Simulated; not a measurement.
# CH3Si (quartet): trial inputs and their diagnosis

2 inputs are run for CH3Si (quartet) as typed; the log has to tell whether the result can be used and what must change.

Method: the settings change from run to run; program: unnamed code, Gaussian basis.

21 further runs of the same task are left out: 1 for a known fault of the program, 8 that didn't finish, 12 set aside as unsound or not needed.

## 1. What is computed

The geometry is a PBE0/def2-TZVP stationary point (not a proven minimum) of the parent state, kept for this charge and spin.

5 atoms, charge 0, spin multiplicity 4.

Atoms are counted from 1 here; the program's logs count them from 0.

Bond lengths: Si1–C2 1.889 Å, C2–H3 1.094 Å, C2–H4 1.094 Å, C2–H5 1.104 Å. Angles: Si1–C2–H3 114.9°, Si1–C2–H4 114.9°, Si1–C2–H5 103.3°, H3–C2–H4 109.8°, H3–C2–H5 106.5°, H4–C2–H5 106.5°.

## 2. Input 1

in.yaml

```yaml
crystal:
  periodic: [false, false, false]
  atoms:
    - {symbol: Si, position_ang: [-0.001312, 0.000000, 0.686035]}
    - {symbol: C, position_ang: [-0.011727, 0.000000, -1.202731]}
    - {symbol: H, position_ang: [-0.442590, -0.894419, -1.661140]}
    - {symbol: H, position_ang: [-0.442590, 0.894419, -1.661140]}
    - {symbol: H, position_ang: [1.061461, 0.000000, -1.461718]}
basis:
  gaussian: {orbitals: cc-pVDZ}
magnetization: {spin_polarized: true, initial_magnetization: 4}
correlation: {method: mp2, electrons: outside_noble_gas}
output: {forces: true}
```

Command:

```
$ dft run in.yaml --threads 1 --pin off --events-out ev --progress --plain --max-ram 2393MiB
```

The log of the run:

```text
Error: a molecule whose nuclei and cores have a total charge of 23 cannot have a net charge of 0 together with 4 unpaired electrons
```

It took 0.03 s on 1 thread of Arm Neoverse V2, shared host.

**Diagnosis.** The run was refused. The number of unpaired electrons doesn't fit the electron count. Fix: make charge and initial_magnetization agree.

## 3. Input 2

in.yaml

```yaml
crystal:
  periodic: [false, false, false]
  atoms:
    - {symbol: Si, position_ang: [-0.001312, 0.000000, 0.686035]}
    - {symbol: C, position_ang: [-0.011727, 0.000000, -1.202731]}
    - {symbol: H, position_ang: [-0.442590, -0.894419, -1.661140]}
    - {symbol: H, position_ang: [-0.442590, 0.894419, -1.661140]}
    - {symbol: H, position_ang: [1.061461, 0.000000, -1.461718]}
basis:
  gaussian: {orbitals: STO-3G}
magnetization: {spin_polarized: false, initial_magnetization: 3}
correlation: {method: ccsd(t), electrons: outside_noble_gas}
```

Same command.

The log of the run:

```text
Error: YAML parse error: error: line 12 column 23: unknown variant `ccsd(t)`, expected one of mp2, rpa, ccsd, ccsd_t, bccd, bccd_t, ccsdt, ccsdt_q, ccsdt_q_b, ccsdtq, fci, sc_nevpt2, fic_nevpt4_sd, fic_mrcisd_q, fic_mrcisd_q_relaxed
  --> <input>:12:23
   |
10 |   gaussian: {orbitals: STO-3G}
11 | magnetization: {spin_polarized: false, initial_magnetization: 3}
12 | correlation: {method: ccsd(t), electrons: outside_noble_gas}
   |                       ^ unknown variant `ccsd(t)`, expected one of mp2, rpa, ccsd, ccsd_t, bccd, bccd_t, ccsdt, ccsdt_q, ccsdt_q_b, ccsdtq, fci, sc_nevpt2, fic_nevpt4_sd, fic_mrcisd_q, fic_mrcisd_q_relaxed
```

Wall time 0.03 s (1 thread of Arm Neoverse V2, shared host).

What is wrong: The run was refused. The method's name isn't one that the program knows. Cure: name one from the list in the message.

## 4. Summary

| input | level | ended | cause | time |
| --- | --- | --- | --- | --- |
| 1 | MP2 on UHF/cc-pVDZ | refused | the number of unpaired electrons doesn't fit the electron count | 0.03 s |
| 2 | 'ccsd(t)'/STO-3G | refused | the method's name isn't one that the program knows | 0.03 s |

2 refused.
